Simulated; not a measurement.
# H6NPSi: rigid scan of one bond length in Python

How does the energy of H6NPSi change as one bond is stretched? Wanted for H6NPSi: a rigid scan of one bond length. SMILES: [SiH3]NP.

All numbers are computed with an electronic-structure code, driven from Python. Level of theory: r2SCAN/def2-SVP.

**1. The structure**

Bond lengths: Si1–N2 1.630 Å, N2–P3 1.691 Å, Si1–H4 1.430 Å, Si1–H5 1.510 Å, Si1–H6 1.531 Å, N2–H7 1.044 Å, P3–H8 1.353 Å, P3–H9 1.442 Å. Angles: Si1–N2–P3 114.5°, Si1–N2–H7 110.3°, P3–N2–H7 112.1°, N2–Si1–H4 111.5°, N2–Si1–H5 110.1°, N2–Si1–H6 109.8°, H4–Si1–H5 108.8°, H4–Si1–H6 110.2°, H5–Si1–H6 106.4°, N2–P3–H8 101.3°, N2–P3–H9 102.4°, H8–P3–H9 99.5°.

The script holds or builds the structure itself.

**2. The script**

Input file h6npsi_scan.py:

```python
"""Stretching a bond of H6NPSi, the rest held rigid."""

from dataclasses import dataclass

import dft
import numpy as np


@dataclass
class Settings:
    basis_set: str = "def2-SVP"
    functional: str = "r2scan"


opts = Settings()

GEOMETRY = """
Si   -0.37640    0.51450   -0.81460
N     0.93560   -0.21830   -0.18220
P     0.62800   -1.12830    1.20980
H    -1.40140   -0.43040   -1.13460
H     0.00340    1.26340   -2.06970
H    -0.91050    1.56070    0.16730
H     1.70190    0.47520   -0.03670
H    -0.41010   -1.89420    0.80110
H    -0.08200   -0.18900    2.04250
"""


def main() -> None:
    geometry = dft.Crystal.molecule()
    for line in GEOMETRY.strip().splitlines():
        symbol, *xyz = line.split()
        geometry = geometry.atom(symbol, [float(v) for v in xyz])

    symbols = [site.symbol for site in geometry.cartesian_sites]
    start = np.array([site.position_ang for site in geometry.cartesian_sites])
    axis = (start[3] - start[0]) / np.linalg.norm(start[3] - start[0])
    moving = [3]
    lengths, energies = [1.259, 1.316, 1.373, 1.43, 1.488, 1.545, 1.602, 1.688], []
    for length in lengths:
        xyz = start.copy()
        xyz[moving] += (length - np.linalg.norm(start[3] - start[0])) * axis
        point = dft.Crystal.molecule()
        for symbol, place in zip(symbols, xyz):
            point = point.atom(symbol, place.tolist())
        base = point.calculation().basis(gaussian=opts.basis_set).functional(opts.functional)
        data = base.run().report
        energies.append(data["free_energy_ev"])
        print(f"r = {length:6.3f} A  E = {energies[-1]:.5f} eV  <S^2> = {abs(data['mean_field']['state']['spin_squared']):.3f}")

    # quartic fit about the minimum
    fit = np.polynomial.Polynomial.fit(lengths, np.array(energies) - min(energies), 4).convert()
    roots = [r.real for r in fit.deriv().roots() if abs(r.imag) < 1e-9 and fit.deriv(2)(r.real) > 0]
    r_e = min(roots, key=lambda r: abs(r - lengths[int(np.argmin(energies))]))
    print(f"minimum of the fit at {r_e:.4f} A, force constant {fit.deriv(2)(r_e):.2f} eV/A^2")


if __name__ == "__main__":
    main()
```

**3. The input behind the calls**

The engine receives this input (first run):

```yaml
crystal:
  periodic: [false, false, false]
  atoms:
    - { symbol: Si, position_ang: [-0.3764, 0.5145, -0.8146] }
    - { symbol: "N", position_ang: [0.9356, -0.2183, -0.1822] }
    - { symbol: P, position_ang: [0.628, -1.1283, 1.2098] }
    - { symbol: H, position_ang: [-1.2786180940957692, -0.31721305084009016, -1.0962680879128255] }
    - { symbol: H, position_ang: [0.0034, 1.2634, -2.0697] }
    - { symbol: H, position_ang: [-0.9105, 1.5607, 0.1673] }
    - { symbol: H, position_ang: [1.7019, 0.4752, -0.0367] }
    - { symbol: H, position_ang: [-0.4101, -1.8942, 0.8011] }
    - { symbol: H, position_ang: [-0.082, -0.189, 2.0425] }
basis:
  gaussian:
    orbitals: def2-SVP
hamiltonian:
  xc: r2scan
```

**4. Launch**

Command:

```bash
> python h6npsi_scan.py
```

What it wrote:

```text
r =  1.259 A  E = -18744.03090 eV  <S^2> = 0.000
r =  1.316 A  E = -18744.36161 eV  <S^2> = 0.000
r =  1.373 A  E = -18744.57024 eV  <S^2> = 0.000
r =  1.430 A  E = -18744.68199 eV  <S^2> = 0.000
r =  1.488 A  E = -18744.71738 eV  <S^2> = 0.000
r =  1.545 A  E = -18744.69207 eV  <S^2> = 0.000
r =  1.602 A  E = -18744.62071 eV  <S^2> = 0.000
r =  1.688 A  E = -18744.44914 eV  <S^2> = 0.000
minimum of the fit at 1.4896 A, force constant 18.01 eV/A^2
```

It took 29 s on 1 thread of Arm Neoverse V1, shared host; peak memory 0.2 GiB.

**5. Inputs of later runs**

The engine's inputs for some of the other runs:

Run 3, against run 1:

```diff
@@ -7 +7 @@
-    - { symbol: H, position_ang: [-1.2786180940957692, -0.31721305084009016, -1.0962680879128255] }
+    - { symbol: H, position_ang: [-1.3603121868097627, -0.392523049089312, -1.121772585150365] }
```

Run 6, against run 1:

```diff
@@ -7 +7 @@
-    - { symbol: H, position_ang: [-1.2786180940957692, -0.31721305084009016, -1.0962680879128255] }
+    - { symbol: H, position_ang: [-1.4835699407291212, -0.5061486604828748, -1.1602530546666525] }
```

Run 7, against run 1:

```diff
@@ -7 +7 @@
-    - { symbol: H, position_ang: [-1.2786180940957692, -0.31721305084009016, -1.0962680879128255] }
+    - { symbol: H, position_ang: [-1.524416987086118, -0.5438036596074858, -1.1730053032854222] }
```

**6. Run by run**

From the records of these 8 runs:

```tsv
run	distance (Å)	energy from run 5 (eV)	SCF cycles	CPU time (s)
1	1.26	0.6865	15	3.5
2	1.32	0.3558	15	3.4
3	1.37	0.1471	15	3.5
4	1.43	0.0354	15	3.6
5	1.49	0.0000	15	3.5
6	1.54	0.0253	15	3.5
7	1.60	0.0967	15	3.5
8	1.69	0.2682	15	3.5
```

**7. What came out**

| quantity | value |
| --- | --- |
| bond length at the fit's minimum | 1.4896 Å |
| runs compared | 8 |
| range of energy | 0.686 eV |
| lowest point, distance (Å) | 1.49 |

In words: The lowest point, at 1.49, lies inside the range. The ends stand 0.686 and 0.268 eV above it. The distance scanned is the script's pair 0, 3. The rest of the molecule is held rigid at a force-field or estimated start geometry, and the basis set is modest; single-reference methods fail as a bond breaks. The orbitals are restricted, so S² is zero by construction.
